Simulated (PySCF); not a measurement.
# [BClH2]− (SMILES [BH2-]Cl): RPA/STO-6G

What is the vertical doublet–quartet gap of [BClH2]− at RPA/STO-6G? Input form: a Python script.

Program for the calculation: PySCF 2.14.0.

**1. The system as given**

[BClH2]− has 4 atoms, charge -1, and is taken as a doublet. As SMILES, `[BH2-]Cl`. The shape comes from GFN2-xTB, which is rough for such elements, and wasn't checked as a minimum.

Bond lengths: B1–Cl2 1.923 Å, B1–H3 1.212 Å, B1–H4 1.212 Å. Angles: Cl2–B1–H3 107.8°, Cl2–B1–H4 107.8°, H3–B1–H4 115.8°.

**2. The energy at RPA/STO-6G**

The input, job.py:

```python
# [BH2-]Cl
from pyscf import gto
from pyscf.gw.urpa import URPA

mol = gto.Mole()
mol.atom = '''
B     -0.072740    -0.194320    -0.337270
Cl     1.390160     0.062360     0.884750
H     -0.963970    -0.752550     0.264630
H     -0.353460     0.884500    -0.812110
'''
mol.spin = 1
mol.charge = -1
mol.verbose = 4
mol.max_memory = 1860
mol.basis = 'sto-6g'
mol.build()

mf = mol.UHF()
mf.conv_tol = 1e-10
mf.kernel()
if not mf.converged:
    mf = mf.newton().run(mf.mo_coeff, mf.mo_occ)

rpa = URPA(mf, frozen=6)
rpa.kernel()
e_exx = mf.e_tot
energy = e_exx + rpa.e_corr
print('Final energy', energy)
```

Started as:

```console
$ OMP_NUM_THREADS=1 python job.py
```

Standard output:

```text
PySCF version 2.14.0

[INPUT] num. atoms = 4
[INPUT] num. electrons = 25
[INPUT] charge = -1
[INPUT] spin (= nelec alpha-beta = 2S) = 1
[INPUT] symmetry False subgroup None
[INPUT] Mole.unit = angstrom
[INPUT] Symbol           X                Y                Z      unit          X                Y                Z       unit  Magmom
[INPUT]  1 B     -0.072740000000  -0.194320000000  -0.337270000000 AA   -0.137458678301  -0.367211580525  -0.637347930032 Bohr   0.0
[INPUT]  2 Cl     1.390160000000   0.062360000000   0.884750000000 AA    2.627021669325   0.117843321128   1.671935188709 Bohr   0.0
[INPUT]  3 H     -0.963970000000  -0.752550000000   0.264630000000 AA   -1.821639292297  -1.422113395041   0.500078224344 Bohr   0.0
[INPUT]  4 H     -0.353460000000   0.884500000000  -0.812110000000 AA   -0.667942595989   1.671462757178  -1.534665483021 Bohr   0.0

[... 68 lines left out ...]
converged SCF energy = -483.655305644396  <S^2> = 0.75546173  2S+1 = 2.0054543
[... 8 lines left out ...]
WARN: Even tempered Gaussians are generated as DF auxbasis for  Cl B H
[... 10 lines left out ...]
Final energy -483.7052993830924
```

Run time: 0.78 s. Hardware: 1 thread of Arm Neoverse V2, shared host; peak memory 0.12 GiB.

**3. The quartet, same level**

The input, geometry.xyz:

```xyz
4

B     -0.072740    -0.194320    -0.337270
Cl     1.390160     0.062360     0.884750
H     -0.963970    -0.752550     0.264630
H     -0.353460     0.884500    -0.812110
```

The input, run.py:

```python
from pyscf import gto, scf
from pyscf.gw.urpa import URPA

system = gto.M(
    atom='geometry.xyz',
    max_memory=1860,
    spin=3,
    verbose=4,
    charge=-1,
    basis='sto-6g',
)

mf = scf.UHF(system)
mf.conv_tol = 1e-10
mf.kernel()
if not mf.converged:
    mf = mf.newton().run(mf.mo_coeff, mf.mo_occ)

rpa = URPA(mf, frozen=6)
rpa.kernel()
e_exx = mf.e_tot
e_final = e_exx + rpa.e_corr
print('Final energy', e_final)
```

Started as:

```console
$ OMP_NUM_THREADS=1 python run.py
```

Standard output:

```text
PySCF version 2.14.0

[INPUT] num. atoms = 4
[INPUT] num. electrons = 25
[INPUT] charge = -1
[INPUT] spin (= nelec alpha-beta = 2S) = 3
[INPUT] symmetry False subgroup None
[INPUT] Mole.unit = angstrom
[INPUT] Symbol           X                Y                Z      unit          X                Y                Z       unit  Magmom
[INPUT]  1 B     -0.072740000000  -0.194320000000  -0.337270000000 AA   -0.137458678301  -0.367211580525  -0.637347930032 Bohr   0.0
[INPUT]  2 Cl     1.390160000000   0.062360000000   0.884750000000 AA    2.627021669325   0.117843321128   1.671935188709 Bohr   0.0
[INPUT]  3 H     -0.963970000000  -0.752550000000   0.264630000000 AA   -1.821639292297  -1.422113395041   0.500078224344 Bohr   0.0
[INPUT]  4 H     -0.353460000000   0.884500000000  -0.812110000000 AA   -0.667942595989   1.671462757178  -1.534665483021 Bohr   0.0

[... 39 lines left out ...]
WARN: HOMO 0.349806029151446 >= LUMO 0.278253423226572
[... 17 lines left out ...]
WARN: HOMO 0.352181836645897 >= LUMO 0.296324877240101
[... 17 lines left out ...]
WARN: HOMO 0.353162094487099 >= LUMO 0.28859394346521
[... 17 lines left out ...]
WARN: HOMO 0.353164201419407 >= LUMO 0.28869569421995
[... 17 lines left out ...]
WARN: HOMO 0.353159196355384 >= LUMO 0.288685242917643
[... 17 lines left out ...]
WARN: HOMO 0.353156151164052 >= LUMO 0.288684596971762
[... 17 lines left out ...]
WARN: HOMO 0.353155524725846 >= LUMO 0.28868331932249
[... 17 lines left out ...]
WARN: Even tempered Gaussians are generated as DF auxbasis for  H B Cl
[... 10 lines left out ...]
Final energy -483.26537385117706
```

It took 0.8 s on 1 thread of Arm Neoverse V2, shared host; peak memory 0.12 GiB.

**4. Results**

Level: RPA/STO-6G, 6 core orbitals frozen.

| quantity | value |
| --- | --- |
| doublet: total energy | -483.70530 Eh |
| doublet: HOMO energy (Hartree–Fock orbitals) (highest over α and β) | 1.30 eV |
| doublet: LUMO energy (Hartree–Fock orbitals) (lowest over α and β) | 17.54 eV |
| doublet: RPA correlation energy (valence) | -50.0 mEh |
| doublet: ⟨S²⟩ | 0.755 |
| quartet: total energy | -483.26537 Eh |
| quartet: HOMO energy (Hartree–Fock orbitals) (highest over α and β) | 9.61 eV |
| quartet: RPA correlation energy (valence) | -50.1 mEh |
| quartet: ⟨S²⟩ | 3.753 |
| vertical energy of the quartet above the doublet | 11.971 eV |

What this shows: The quartet holds its last electron at positive energy: it is probably unbound, and the gap below is then set by the finite basis. At this shape the quartet lies 11.97 eV (1155 kJ/mol) above the doublet. For an anion a state so high probably lies above electron detachment. The HOMO of this anion lies above zero, so its frontier levels hang on the basis. The HOMO (doublet) lies at positive energy, 1.30 eV: the electron is unbound at this level or held by a compact basis; values depend on the basis. Mulliken charges (quartet) of the mean-field density run from -0.43 on B1 to -0.13 on Cl2. The HOMO (quartet) lies at positive energy, 9.61 eV: the electron is unbound at this level or held by a compact basis; values depend on the basis.
